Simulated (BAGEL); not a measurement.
**HF/STO-3G (density fitting with qzvpp-jkfit) run of C2H6O2 (ethylene glycol)**

Aim: the vertical singlet–triplet gap of C2H6O2 (ethylene glycol) at HF/STO-3G (density fitting with qzvpp-jkfit), from 2 runs. 

The results are computed with BAGEL 1.2.2.

2 further runs of the same task are left out: 2 set aside as unsound or not needed.

### 1 The structure to begin with

The species is C2H6O2 (10 atoms), meant as a singlet with charge 0. As SMILES, `OCCO`. The shape is that of a PBE0-D4/def2-TZVP optimisation. This is a higher conformer, about 11 kJ/mol above the lowest found by a separate search.

Bond lengths: O1–C2 1.411 Å, C2–C3 1.514 Å, C3–O4 1.410 Å, O1–H5 0.959 Å, C2–H6 1.098 Å, C2–H7 1.101 Å, C3–H8 1.098 Å, C3–H9 1.092 Å, O4–H10 0.960 Å. Some angles: O1–C2–C3 107.6°, C2–C3–O4 111.8°, O1–C2–H6 112.0°, O1–C2–H7 111.2°, C3–C2–H6 109.0°, C3–C2–H7 109.3°, C2–O1–H5 108.9°, C2–C3–H8 109.3°, C2–C3–H9 109.4°, O4–C3–H8 112.0°.

### 2 A single-point energy at HF/STO-3G (density fitting with qzvpp-jkfit)

The input, job.json:

```json
{ "bagel": [

{
  "title": "molecule",
  "basis": "sto-3g",
  "df_basis": "qzvpp-jkfit",
  "angstrom": true,
  "geometry": [
    { "atom": "O", "xyz": [      -1.732000,       0.054800,      -0.233100 ] },
    { "atom": "C", "xyz": [      -0.380800,       0.456800,      -0.281400 ] },
    { "atom": "C", "xyz": [       0.425300,      -0.548600,       0.513500 ] },
    { "atom": "O", "xyz": [       1.797400,      -0.224600,       0.528400 ] },
    { "atom": "H", "xyz": [      -2.268700,       0.718300,      -0.670600 ] },
    { "atom": "H", "xyz": [      -0.233000,       1.454800,       0.151200 ] },
    { "atom": "H", "xyz": [      -0.009800,       0.482600,      -1.318200 ] },
    { "atom": "H", "xyz": [       0.244000,      -1.555600,       0.116200 ] },
    { "atom": "H", "xyz": [       0.091100,      -0.540900,       1.552900 ] },
    { "atom": "H", "xyz": [       2.149700,      -0.348800,      -0.356200 ] }
  ]
},

{
  "title": "hf"
},

{
  "title": "print",
  "file": "orbitals.molden",
  "orbitals": true
}

]}
```

Run with:

```sh
$ BAGEL_NUM_THREADS=1 BAGEL job.json > job.out
```

What it wrote:

```text
* using 1 threads per process

  ===============================================================
  ===============================================================

  *** Geometry ***

  { "atom" : "O", "xyz" : [     -3.273006,      0.103557,     -0.440495 ] },
  { "atom" : "C", "xyz" : [     -0.719608,      0.863227,     -0.531769 ] },
  { "atom" : "C", "xyz" : [      0.803701,     -1.036704,      0.970374 ] },
  { "atom" : "O", "xyz" : [      3.396594,     -0.424432,      0.998531 ] },
  { "atom" : "H", "xyz" : [     -4.287222,      1.357390,     -1.267250 ] },
  { "atom" : "H", "xyz" : [     -0.440306,      2.749174,      0.285727 ] },
  { "atom" : "H", "xyz" : [     -0.018519,      0.911982,     -2.491037 ] },
  { "atom" : "H", "xyz" : [      0.461093,     -2.939658,      0.219586 ] },
  { "atom" : "H", "xyz" : [      0.172154,     -1.022153,      2.934556 ] },
  { "atom" : "H", "xyz" : [      4.062344,     -0.659136,     -0.673120 ] },

  Number of auxiliary basis functions:      412

  Since a DF basis is specified, we compute 2- and 3-index integrals:
    o Being stored without compression. Storage requirement is 0.002 GB

  Number of basis functions:       26
  Number of electrons      :       34

    * METHOD: MOLECULE                             0.11

  *** RHF ***

  === Nuclear Repulsion ===
   130.7136694370

      * DIIS with orbital gradients will be used.

  === RHF iteration (sto-3g) ===
      0       -225.85872703          0.02106977           0.01
      1       -225.94728268          0.00490431           0.01
      2       -225.95221026          0.00094939           0.01
      3       -225.95252168          0.00009907           0.01
      4       -225.95252565          0.00002452           0.01
      5       -225.95252590          0.00000301           0.01
      6       -225.95252591          0.00000087           0.01
      7       -225.95252591          0.00000020           0.01
      8       -225.95252591          0.00000006           0.01
      9       -225.95252591          0.00000001           0.01
     10       -225.95252591          0.00000000           0.01
    * SCF iteration converged.

    * Permanent dipole moment:
           (    0.123203,    -0.313312,     0.714370) a.u.

    * METHOD: HF                                   0.17

    * METHOD: PRINT                                0.00

  ===============================================================
```

It took 0.44 s on 1 thread of Arm Neoverse V2, shared host.

### 3 The triplet at the same level

The input, input.json:

```json
{ "bagel" : [

{
  "title" : "molecule",
  "basis" : "sto-3g",
  "df_basis" : "qzvpp-jkfit",
  "angstrom" : true,
  "geometry" : [
    { "atom" : "O", "xyz" : [      -1.732000,       0.054800,      -0.233100 ] },
    { "atom" : "C", "xyz" : [      -0.380800,       0.456800,      -0.281400 ] },
    { "atom" : "C", "xyz" : [       0.425300,      -0.548600,       0.513500 ] },
    { "atom" : "O", "xyz" : [       1.797400,      -0.224600,       0.528400 ] },
    { "atom" : "H", "xyz" : [      -2.268700,       0.718300,      -0.670600 ] },
    { "atom" : "H", "xyz" : [      -0.233000,       1.454800,       0.151200 ] },
    { "atom" : "H", "xyz" : [      -0.009800,       0.482600,      -1.318200 ] },
    { "atom" : "H", "xyz" : [       0.244000,      -1.555600,       0.116200 ] },
    { "atom" : "H", "xyz" : [       0.091100,      -0.540900,       1.552900 ] },
    { "atom" : "H", "xyz" : [       2.149700,      -0.348800,      -0.356200 ] }
  ]
},

{ "title" : "uhf", "nopen" : 2 },

{ "title" : "print", "file" : "orbitals.molden", "orbitals" : true }

]}
```

Run with:

```sh
$ BAGEL_NUM_THREADS=1 BAGEL input.json > input.out
```

What it wrote:

```text
* using 1 threads per process

  ===============================================================
  ===============================================================

  *** Geometry ***

  { "atom" : "O", "xyz" : [     -3.273006,      0.103557,     -0.440495 ] },
  { "atom" : "C", "xyz" : [     -0.719608,      0.863227,     -0.531769 ] },
  { "atom" : "C", "xyz" : [      0.803701,     -1.036704,      0.970374 ] },
  { "atom" : "O", "xyz" : [      3.396594,     -0.424432,      0.998531 ] },
  { "atom" : "H", "xyz" : [     -4.287222,      1.357390,     -1.267250 ] },
  { "atom" : "H", "xyz" : [     -0.440306,      2.749174,      0.285727 ] },
  { "atom" : "H", "xyz" : [     -0.018519,      0.911982,     -2.491037 ] },
  { "atom" : "H", "xyz" : [      0.461093,     -2.939658,      0.219586 ] },
  { "atom" : "H", "xyz" : [      0.172154,     -1.022153,      2.934556 ] },
  { "atom" : "H", "xyz" : [      4.062344,     -0.659136,     -0.673120 ] },

  Number of auxiliary basis functions:      412

  Since a DF basis is specified, we compute 2- and 3-index integrals:
    o Being stored without compression. Storage requirement is 0.002 GB

  Number of basis functions:       26
  Number of electrons      :       34

    * METHOD: MOLECULE                             0.11

  *** Open-shell HF ***

  === Nuclear Repulsion ===
   130.7136694370

      * DIIS with orbital gradients will be used.

  === UHF iteration (sto-3g) ===
      0       -225.35270882          0.04081215           0.02
      1       -225.49303341          0.01780019           0.02
      2       -225.54295559          0.00876054           0.02
      3       -225.56690620          0.00637401           0.02
      4       -225.58277030          0.00200064           0.02
      5       -225.58326346          0.00127733           0.02
      6       -225.58392683          0.00060663           0.02
      7       -225.58418577          0.00046955           0.02
      8       -225.58447724          0.00022747           0.02
      9       -225.58454547          0.00012354           0.02
     10       -225.58458097          0.00006438           0.02
     11       -225.58459160          0.00004038           0.02
     12       -225.58459477          0.00002683           0.02
     13       -225.58459577          0.00001943           0.02
     14       -225.58459649          0.00001122           0.02
     15       -225.58459677          0.00000492           0.02
     16       -225.58459681          0.00000202           0.02
     17       -225.58459682          0.00000085           0.02
     18       -225.58459682          0.00000040           0.02
     19       -225.58459682          0.00000024           0.02
     20       -225.58459682          0.00000014           0.02
     21       -225.58459682          0.00000011           0.02
     22       -225.58459682          0.00000008           0.02
     23       -225.58459682          0.00000004           0.02
     24       -225.58459682          0.00000003           0.02
     25       -225.58459682          0.00000002           0.02
     26       -225.58459682          0.00000001           0.02
     27       -225.58459682          0.00000001           0.02
    * SCF iteration converged.

    * S^2 (UHF) is 2.0077

    * Permanent dipole moment:
           (   -0.613220,    -0.420163,     0.361772) a.u.

    * METHOD: UHF                                  0.68

    * METHOD: PRINT                                0.00

  ===============================================================
```

Wall time 0.95 s (1 thread of Arm Neoverse V2, shared host).

### 4 Outcome

Level: HF/STO-3G (density fitting with qzvpp-jkfit).

```
                                        quantity          value
                           singlet: total energy  -225.95253 Eh
                          singlet: dipole moment         2.01 D
                            singlet: HOMO energy       -9.56 eV
                            singlet: LUMO energy       14.44 eV
                          singlet: HOMO–LUMO gap       24.00 eV
                           triplet: total energy  -225.58460 Eh
                          triplet: dipole moment         2.10 D
                                   triplet: ⟨S²⟩          2.008
vertical energy of the triplet above the singlet      10.012 eV
```

In words: At this shape the triplet lies 10.01 eV (231 kcal/mol) above the singlet. In a minimal basis such a difference can be off by several eV, whatever the method.
